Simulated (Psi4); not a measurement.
**SiO2 (silicon dioxide molecule) at PBE0/cc-pVTZ (sweep point 2)**

Aim: the vertical electron affinity of SiO2 (silicon dioxide molecule) at PBE0/cc-pVTZ (sweep point 2), from 2 runs. 

The results are computed with Psi4 1.11.

**1. The molecule**

SiO2: 3 atoms, total charge 0, spin state singlet. As SMILES, `O=[Si]=O`. The coordinates come from a GFN2-xTB relaxation.

Bond lengths: O1–Si2 1.491 Å, Si2–O3 1.491 Å. Angles: O1–Si2–O3 179.9°.

**2. A single-point energy at PBE0/cc-pVTZ (sweep point 2)**

job.in reads:

```
memory 1600 mb

molecule molecule1 {
  0 1
  O      0.691230     1.217290     0.513740
  Si    -0.000730     0.000440    -0.000160
  O     -0.690510    -1.217740    -0.513580
  units angstrom
  symmetry c1
}

set {
  basis cc-pVTZ
  reference rks
  puream true
  scf_type pk
  dft_radial_points 99
  dft_spherical_points 590
}

result, w = energy("pbe0", return_wfn=True)
```

Launch:

```bash
$ psi4 job.in job.out -n 1
```

job.out:

```text
[...]
  Running in c1 symmetry.
[...]
  Nuclear repulsion =   90.849657212139761
[...]
  Multiplicity = 1
[...]
  Nalpha       = 15
  Nbeta        = 15
[...]
    Number of basis functions: 94
[...]
   @RKS iter   1:  -439.31606817569565   -2.32323e-01   1.12194e-02 ADIIS/DIIS
[...]
   @RKS iter   9:  -439.72815450575541   -9.31419e-09   2.84196e-07 DIIS
[...]
    Orbital Energies [Eh]
    ---------------------
    Doubly Occupied:
       1A    -66.338795     2A    -19.232903     3A    -19.232899
       4A     -5.411734     5A     -3.747949     6A     -3.747949
       7A     -3.740160     8A     -1.026665     9A     -1.000877
      10A     -0.483887    11A     -0.412401    12A     -0.404640
      13A     -0.404640    14A     -0.363449    15A     -0.363449
[...]
  @RKS Final Energy:  -439.72815450575541
   => Energetics <=
    Nuclear Repulsion Energy =             90.8496572121397605
    One-Electron Energy =                -788.9793534298092936
    Two-Electron Energy =                 287.0461337612896386
    DFT Exchange-Correlation Energy =     -28.6445920493755075
    Empirical Dispersion Energy =           0.0000000000000000
    VV10 Nonlocal Energy =                  0.0000000000000000
    Total Energy =                       -439.7281545057554126
[...]
 Multipole Moments:
 ------------------------------------------------------------------------------------
     Multipole            Electronic (a.u.)      Nuclear  (a.u.)        Total (a.u.)
 ------------------------------------------------------------------------------------
 L = 1.  Multiply by 2.5417464519 to convert [e a0] to [Debye]
 Dipole X            :         -0.0023379           -0.0000079           -0.0023458
 Dipole Y            :          0.0014269            0.0000049            0.0014317
 Dipole Z            :          0.0000000           -0.0000000            0.0000000
 Magnitude           :                                                    0.0027482
[...]
```

Wall time 9.6 s (1 thread of AMD EPYC 7B13 (Zen 3), shared host); peak memory 0.94 GiB.

**3. The doublet anion**

calc.dat reads:

```
memory 1600 mb

molecule mol {
  -1 2
  O      0.691230     1.217290     0.513740
  Si    -0.000730     0.000440    -0.000160
  O     -0.690510    -1.217740    -0.513580
  symmetry c1
}

set basis cc-pVTZ
set reference uks
set puream true
set scf_type pk
set dft_radial_points 99
set dft_spherical_points 590
set maxiter 150

E, wfn = energy('pbe0', return_wfn=True)
print_variables()
```

Launch:

```bash
$ psi4 -n 1 calc.dat calc.out
```

calc.out:

```text
[...]
  Running in c1 symmetry.
[...]
  Nuclear repulsion =   90.849657212139761
[...]
  Multiplicity = 2
[...]
  Nalpha       = 16
  Nbeta        = 15
[...]
    Number of basis functions: 94
[...]
   @UKS iter   1:  -439.26898276392944   -1.85238e-01   1.22086e-02 ADIIS/DIIS
[...]
   @UKS iter   9:  -439.76428900254285   -1.54078e-07   9.79957e-07 DIIS
[...]
   @S^2 Observed:                7.595783009E-01
[...]
    Orbital Energies [Eh]
    ---------------------
    Alpha Occupied:
       1A    -66.034718     2A    -18.949548     3A    -18.949546
       4A     -5.104940     5A     -3.440413     6A     -3.440413
       7A     -3.434585     8A     -0.755225     9A     -0.731099
      10A     -0.228459    11A     -0.162442    12A     -0.142705
      13A     -0.142705    14A     -0.095640    15A     -0.095640
      16A      0.046873
    Alpha Virtual:
      17A      0.209429    18A      0.209430    19A      0.335774
      20A      0.411576    21A      0.418462    22A      0.418462
      23A      0.455878    24A      0.455879    25A      0.652964
[...]
  @UKS Final Energy:  -439.76428900254285
   => Energetics <=
    Nuclear Repulsion Energy =             90.8496572121397605
    One-Electron Energy =                -797.4539477345531395
    Two-Electron Energy =                 295.6958338564518840
    DFT Exchange-Correlation Energy =     -28.8558323365813330
    Empirical Dispersion Energy =           0.0000000000000000
    VV10 Nonlocal Energy =                  0.0000000000000000
    Total Energy =                       -439.7642890025428528
[...]
 Multipole Moments:
 ------------------------------------------------------------------------------------
     Multipole            Electronic (a.u.)      Nuclear  (a.u.)        Total (a.u.)
 ------------------------------------------------------------------------------------
 L = 1.  Multiply by 2.5417464519 to convert [e a0] to [Debye]
 Dipole X            :          0.0013056           -0.0000079            0.0012976
 Dipole Y            :         -0.0010256            0.0000049           -0.0010208
 Dipole Z            :          0.0000000           -0.0000000            0.0000000
 Magnitude           :                                                    0.0016510
[...]
```

Wall time 13 s (1 thread of AMD EPYC 7B13 (Zen 3), shared host); peak memory 0.94 GiB.

**4. Results**

At PBE0/cc-pVTZ (sweep point 2):

```
                                         quantity          value
                       singlet SiO2: total energy  -439.72815 Eh
                      singlet SiO2: dipole moment         0.01 D
                        singlet SiO2: HOMO energy       -9.89 eV
                        singlet SiO2: LUMO energy       -3.22 eV
                      singlet SiO2: HOMO–LUMO gap        6.67 eV
                      doublet anion: total energy  -439.76429 Eh
doublet anion: HOMO energy (highest over α and β)        1.28 eV
 doublet anion: LUMO energy (lowest over α and β)        4.15 eV
                              doublet anion: ⟨S²⟩          0.760
vertical electron affinity (to the doublet anion)       0.983 eV
```

In words: At fixed nuclei the extra electron is bound by 0.98 eV (22.7 kcal/mol). The basis has no diffuse functions, so the error can be as large as this value. The HOMO (doublet anion) lies at positive energy, 1.28 eV; only total energies tell whether the electron is bound.
